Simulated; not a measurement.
**1T (CdI2-type) PtS2: smallest direct gap on the k points sampled by level of theory**

No measured value is used here.

```tsv
level (code)	value (eV)	cell (Å³/atom)
LDA	0.74	18.26
PBE	1.56	23.91
PBE-D4	0.69	17.38
r²SCAN	1.40	20.41
dielectric-dependent PBE hybrid	1.20	18.26
HSE06	2.51	22.97
Hartree–Fock	7.77	18.26
```

At these levels the smallest gap is indirect and lower: LDA 0.45, PBE 1.46, PBE-D4 0.02, r²SCAN 1.24, dielectric-dependent PBE hybrid 0.85, HSE06 2.33, Hartree–Fock 6.80 eV. Computed values are for a static lattice. Spin–orbit coupling is included only where a level's name says +SOC; with heavier elements it mostly lowers gaps and can invert bands.  The dielectric-dependent PBE hybrid took an exact-exchange fraction of 0.058 (1/ε∞ as computed). PBE, r²SCAN, HSE06: the relaxed cell lies over 5 % above the published volume (18.26 Å³/atom), with the layers too far apart. The gap of PtS2 widens strongly as its layers separate, so differences between rows at different cells mix the effect of the cell with that of the level. PBE, r²SCAN, HSE06: the cell comes from a level without a dispersion term, which matters for the spacing of layers, chains or molecules. Values are at the level's own relaxed cell; LDA at a fixed cell, not relaxed at this level and not confirmed as the measured one; dielectric-dependent PBE hybrid at a fixed cell, not relaxed at this level and not confirmed as the measured one; Hartree–Fock at a fixed cell, not relaxed at this level and not confirmed as the measured one. Cutoffs and k meshes differ between the levels. The program's density-functional and Hartree–Fock values are scalar-relativistic unless marked +SOC, with PAW data made under PBE.

The program is an electronic-structure code.
